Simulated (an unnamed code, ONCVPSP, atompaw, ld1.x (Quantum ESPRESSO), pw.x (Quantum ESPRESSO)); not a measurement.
## Which Ra potential is closest to all-electron in the fcc crystal?

All use PBEsol, scalar-relativistic, no spin, cutoffs from each file’s atomic test, pw.x 7.5; 9³ k-points, Fermi–Dirac smearing 0.01 Ry. Δ is the rms difference from all-electron LAPW of the E(V) curves that follow from fits to the pressures, over ±6 % in volume. Mesh and smearing are coarse and serve the comparison alone. The files are a selection: those with a ghost or negative overlap were mostly not run, and those with noisy or unconverged pressures or nearly equal Δ are left out.

All-electron: a0 = 6.389 Å (V0 = 65.19 Å³/atom), B0 = 7.8 GPa.

Question: Rank them by Δ, smallest first.
A. optimised norm-conserving Vanderbilt (ONCV), ONCVPSP 4.0.1, PBEsol; core [Xe] 4f14 5d10, reference 6s2 6p6 7s2; waves: 6s+7s: rc 2.65 bohr, ncon 4, nbas 8, qcut 5 1/bohr, 2 projectors; 6p: rc 2.90 bohr, ncon 4, nbas 9, qcut 5.2 1/bohr, 2 projectors, debl 2.6 Ha; d scattering state at 0.28 Ha: rc 2.45 bohr, ncon 4, nbas 8, qcut 3.5 1/bohr, 2 projectors, debl 3.1 Ha; local part: polynomial inside 2.05 bohr (lpopt 5, dvloc0 0 Ha); core correction: Teter function, fcfact 5, rcfact 1.3. In the d channel the program set the typed energies aside and used 0.050, 3.150 Ha.
B. PAW, atompaw 4.2.0.5, PBEsol; core [Xe] 4f14 5d10, reference 6s2 6p6 6d0 7s2 7p0; waves: 6s (bound): rc 2.45 bohr; 7s (bound): rc 3.00 bohr; 6p (bound): rc 3.00 bohr; 7p (bound, empty): rc 3.00 bohr; 6d (bound, empty): rc 3.00 bohr; 6d channel at 5.05 Ry: rc 3.00 bohr; local part: bessel scheme, radius 2.70 bohr; core correction: smooth core density matched at 2.50 bohr; augmentation: sinc compensation charge, radius 2.70 bohr; PAW radius 3.00 bohr; waves and projectors: custom rrkj vanderbiltortho.
C. optimised norm-conserving Vanderbilt (ONCV), ONCVPSP 4.0.1, PBEsol; core [Xe] 4f14 5d10, reference 6s2 6p6 7s2; waves: 6s+7s: rc 2.40 bohr, ncon 4, nbas 8, qcut 4.7 1/bohr, 2 projectors; 6p: rc 2.85 bohr, ncon 4, nbas 7, qcut 5.3 1/bohr, 2 projectors, debl 3.4 Ha; d scattering state at 0.03 Ha: rc 2.40 bohr, ncon 4, nbas 7, qcut 4.5 1/bohr, 2 projectors, debl 2 Ha; local part: polynomial inside 2.10 bohr (lpopt 1, dvloc0 4 Ha); core correction: Teter function, parameters optimised by the program. In the d channel the program set the typed energies aside and used 0.050, 2.050 Ha.
D. PAW, ld1.x (Quantum ESPRESSO) 7.5, PBEsol; core [Xe] 4f14 5d10, reference 6s2 6p6 6d0 7s1.75 7p0; waves: 6s (bound): rcut 2.10, rcutus 2.70 bohr; 7s (bound): rcut 2.10, rcutus 2.70 bohr; 6p (bound): rcut 2.70, rcutus 3.45 bohr; 7p (bound, empty): rcut 2.70, rcutus 3.45 bohr; 6d (bound, empty): rcut 3.40, rcutus 4.60 bohr; 6d channel at 0.8 Ry: rcut 3.40, rcutus 4.60 bohr; local part: all-electron potential smoothed inside 4.60 bohr (lloc = -1); core correction: Bessel-smoothed model core, default radius (core density twice the valence density); augmentation: BESSEL, radius 2.00 bohr.

Answer: A (0.7 meV/atom), C (1.2 meV/atom), B (1.7 meV/atom), D (7.4 meV/atom).

Wall times, where recorded: ld1.x (Quantum ESPRESSO), 4.2 s on one thread of Intel Xeon Platinum 8259CL. The times give a sense of scale. The machines were shared with other jobs.
